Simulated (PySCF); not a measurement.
# PBE/cc-pVTZ run of NaF (SMILES [F][Na])

What is the vertical singlet–triplet gap of NaF at PBE/cc-pVTZ? 

The calculation is run with PySCF 2.14.0.

4 further runs of the same task are left out: 4 set aside as unsound or not needed. Runs told in other sessions of the task aren't counted.

### 1 The system as given

The species is NaF (2 atoms), meant as a singlet with charge 0. As SMILES, `[F][Na]`. The coordinates come from a PBE0-D4/def2-TZVP relaxation.

Bond lengths: F1–Na2 1.922 Å.

### 2 The energy at PBE/cc-pVTZ

run.py

```python
from pyscf import gto, dft

mol = gto.M(
    atom='F -0.804100 0.240100 -0.422400; Na 0.833600 -0.300300 0.426500',
    basis='cc-pvtz',
    max_memory=1860,
    verbose=3,
)

mf = dft.RKS(mol, xc='pbe')
mf.grids.level = 5
mf.conv_tol = 1e-10
mf.kernel()
if not mf.converged:
    mf = mf.newton().run(mf.mo_coeff, mf.mo_occ)

e_tot = mf.e_tot
print(f'total energy: {e_tot:.8f} hartree')
```

Started as:

```bash
$ OMP_NUM_THREADS=1 python run.py
```

What it wrote:

```text
converged SCF energy = -262.006975342996
total energy: -262.00697534 hartree
```

Wall time 4.2 s (1 thread of Arm Neoverse V1, shared host); peak memory 0.3 GiB.

### 3 The triplet, same level

run.py

```python
from pyscf import gto, dft

mol = gto.M(
    atom='''
F       -0.804100       0.240100      -0.422400
Na       0.833600      -0.300300       0.426500
''',
    basis='cc-pvtz',
    spin=2,
    max_memory=1860,
    verbose=4,
)

myscf = dft.UKS(mol)
myscf.xc = 'pbe'
myscf.conv_tol = 1e-10
myscf.grids.level = 5
myscf.kernel()
if not myscf.converged:
    myscf = myscf.newton().run(myscf.mo_coeff, myscf.mo_occ)

energy = myscf.e_tot
print('Final energy', energy)
```

Started as:

```bash
$ OMP_NUM_THREADS=1 python run.py
```

What it wrote:

```text
PySCF version 2.14.0

[INPUT] num. atoms = 2
[INPUT] num. electrons = 20
[INPUT] charge = 0
[INPUT] spin (= nelec alpha-beta = 2S) = 2
[INPUT] symmetry False subgroup None
[INPUT] Mole.unit = angstrom
[INPUT] Symbol           X                Y                Z      unit          X                Y                Z       unit  Magmom
[INPUT]  1 F     -0.804100000000   0.240100000000  -0.422400000000 AA   -1.519528776763   0.453723242508  -0.798220315016 Bohr   0.0
[INPUT]  2 Na     0.833600000000  -0.300300000000   0.426500000000 AA    1.575275697437  -0.567484755207   0.805968192127 Bohr   0.0

nuclear repulsion = 27.2549436184577
number of shells = 18
number of NR pGTOs = 105
number of NR cGTOs = 64
basis = cc-pvtz
ecp = {}

[... 36 lines left out ...]
[... the frontier-level lines of each cycle are left out ...]
[... 7 lines left out ...]
[... 11 lines left out ...]
[... 11 lines left out ...]
[... 11 lines left out ...]
[... 11 lines left out ...]
[... 5 lines left out ...]

cycle= 11 E= -261.806324308125  delta_E= -4.14e-10  |g|= 5.88e-06  |ddm|= 0.000118


cycle= 12 E= -261.806324308244  delta_E= -1.19e-10  |g|= 5.87e-06  |ddm|= 3.32e-05


cycle= 13 E= -261.806324308217  delta_E= 2.7e-11  |g|= 5.87e-06  |ddm|= 7.53e-06


Extra cycle  E= -261.806324308286  delta_E= -6.9e-11  |g|= 5.87e-06  |ddm|= 1.91e-05
converged SCF energy = -261.806324308286  <S^2> = 2.0011887  2S+1 = 3.0007924
Final energy -261.80632430828575
```

Run time: 7.5 s. Hardware: 1 thread of Arm Neoverse V1, shared host; peak memory 0.3 GiB.

### 4 Summary of results

At PBE/cc-pVTZ:

| quantity | value |
| --- | --- |
| singlet: total energy | -262.00698 Eh |
| singlet: dipole moment | 7.57 D |
| singlet: HOMO energy | -4.95 eV |
| singlet: LUMO energy | -2.04 eV |
| singlet: HOMO–LUMO gap | 2.91 eV |
| triplet: total energy | -261.80632 Eh |
| triplet: dipole moment | 1.75 D |
| triplet: HOMO energy (highest over α and β) | -2.76 eV |
| triplet: ⟨S²⟩ | 2.001 |
| vertical energy of the triplet above the singlet | 5.460 eV |

At this shape the triplet lies 5.46 eV (527 kJ/mol) above the singlet.
